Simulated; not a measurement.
`CC1(F)CO1` and `C=CC1(C)CO1` differ in one atom or group.

PBE0-D4/def2-TZVP geometries, multiplicity 1. Each molecule was computed in one conformer, which needn't be the lowest.

| property | `CC1(F)CO1` |
| --- | --- |
| size of the dipole moment (ωB97M-V/def2-TZVPP) / D | 2.37 |
| HOMO energy (PBE/def2-TZVPP) / eV | -6.82 |
| HOMO energy (ωB97M-V/def2-TZVPP) / eV | -10.93 |
| HOMO energy (B3LYP/def2-TZVPP) / eV | -8.26 |
| LUMO energy (PBE/def2-TZVPP) / eV | 0.66 |
| LUMO energy (B3LYP/def2-TZVPP) / eV | 1.08 |

Question: What does the change do to each property? (Estimate.)

Answer: Computed: 
```
                                          property  `C=CC1(C)CO1`  shift
size of the dipole moment (ωB97M-V/def2-TZVPP) / D           1.91  -0.46
                 HOMO energy (PBE/def2-TZVPP) / eV          -6.08   0.74
             HOMO energy (ωB97M-V/def2-TZVPP) / eV         -10.10   0.83
               HOMO energy (B3LYP/def2-TZVPP) / eV          -7.46   0.80
                 LUMO energy (PBE/def2-TZVPP) / eV          -1.12  -1.78
               LUMO energy (B3LYP/def2-TZVPP) / eV          -0.32  -1.40
```

With PBE0 the HOMO rises by 0.79 eV and the LUMO falls by 1.53 eV, so the gap narrows by about 2.32 eV. PBE moves the HOMO by 0.74 eV and ωB97M-V by 0.83 eV. Dipoles are sizes alone; their direction can turn.

B3LYP here is the variant with VWN-RPA as its local correlation; programs differ in this.

Positive LUMOs are unbound, so they and the gaps depend on the basis.

Wall times of runs on species here (10 to 14 atoms): PBE0-D4/def2-TZVPP single point (2 runs), 1.9 to 3 s each; B97M-V/def2-TZVPP single point, 6.5 s; wB97M-V/def2-TZVPP single point (2 runs), 8 to 9.5 s each; PBE0-D4/def2-TZVP relaxation (2 runs), 14 to 37 s each; PBE0-D4/def2-TZVP vibrational analysis, 97 s. They ran on 4 threads of Arm Neoverse V1 or Intel Xeon Platinum 8375C. The hosts were shared, so the times are rough. The program was a development build.
